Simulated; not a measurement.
Input file:

```yaml
crystal:
  periodic: [false, false, false]
  atoms:
    - {symbol: O, position_ang: [0.000000, 0.000000, 0.000000]}
    - {symbol: O, position_ang: [0.000000, 0.000000, 1.421000]}
basis:
  gaussian: {orbitals: cc-pVDZ}
magnetization: {spin_polarized: true, initial_magnetization: 2}
correlation: {method: ccsdt_q, electrons: outside_noble_gas, diis_vectors: 1}
```

```sh
$ dft run in.yaml --threads 1 --pin off --events-out ev --progress --plain --max-ram 2393MiB
```

The program prints:

```
431 factors; integrals over basis functions are off by at most 2.3e-7 eV
mean field evaluation 1: about -4068.7423 eV, gradient 1.2e1 eV
mean field evaluation 2: about -4068.7458 eV, gradient 1.2e1 eV
mean field evaluation 4: about -4069.3787 eV, gradient 1.4e0 eV
mean field evaluation 8: about -4069.3968 eV, gradient 7.9e-5 eV
mean field evaluation 16: about -4069.3968 eV, gradient 2.4e-6 eV
mean field evaluation 32: about -4070.1112 eV, gradient 2.7e-1 eV
mean field evaluation 64: about -4069.3968 eV, gradient 3.4e-2 eV
mean field evaluation 96: about -4069.8285 eV, gradient 3.4e0 eV
mean field evaluation 128: about -4068.5483 eV, gradient 1.4e-2 eV
mean field evaluation 160: about -4068.5483 eV, gradient 2.4e-2 eV
mean field -4070.11388765 eV, -149.5739265489 hartree, gradient 2.6e-6 eV, S^2 2.017076; 9 other end points of the search recorded, 0 dependent functions left out
determinant -4070.11388765 eV, -149.5739265489 hartree, with singles and doubles -4079.92890338 eV, -149.9346217241 hartree
determinant -4069.39678640 eV, -149.5475735639 hartree, with singles and doubles -4079.91263782 eV, -149.9340239757 hartree
determinant -4068.54831291 eV, -149.5163927385 hartree, with singles and doubles -4076.81955471 eV, -149.8203552680 hartree
determinant -4070.11388765 eV, -149.5739265489 hartree, with singles and doubles -4079.94175746 eV, -149.9350941027 hartree
determinant -4069.39678640 eV, -149.5475735639 hartree, with singles and doubles -4079.91348684 eV, -149.9340551768 hartree
2 core orbitals not correlated: weight in the atoms' cores, before any rotation towards them, 1.000 or more for the frozen orbitals, at most 0.000 for the correlated occupied ones
reference -4070.11388765 eV, -149.5739265489 hartree; 7, 5 occupied and 19, 21 virtual orbitals, 431 factors
second order -8.51577114 eV of doubles, -0.00000000 eV of singles
...
cycle  38  -10.25953819 eV  change   -1.7e-6 eV  update   3.0e-7
cycle  39  -10.25953793 eV  change    2.5e-7 eV  update   2.9e-7
cycle  40  -10.25953889 eV  change   -9.5e-7 eV  update   2.3e-7
cycle  41  -10.25953876 eV  change    1.3e-7 eV  update   2.2e-7
cycle  42  -10.25953951 eV  change   -7.5e-7 eV  update   1.8e-7
cycle  43  -10.25953947 eV  change    4.2e-8 eV  update   1.7e-7
cycle  44  -10.25953999 eV  change   -5.2e-7 eV  update   1.2e-7
cycle  45  -10.25953989 eV  change    1.1e-7 eV  update   1.2e-7
cycle   1  -10.25954019 eV  update   1.1e-7
cycle   2  -10.25954061 eV  change   -4.2e-7 eV  update   9.0e-8
perturbative correction -0.12101352 eV, -0.0044471649 hartree
Total energy: -4080.49444178 eV, -149.9554048770 hartree
```

Ran on 1 thread of Arm Neoverse V1, shared host: 31 s wall, 0.44 GiB peak host memory.
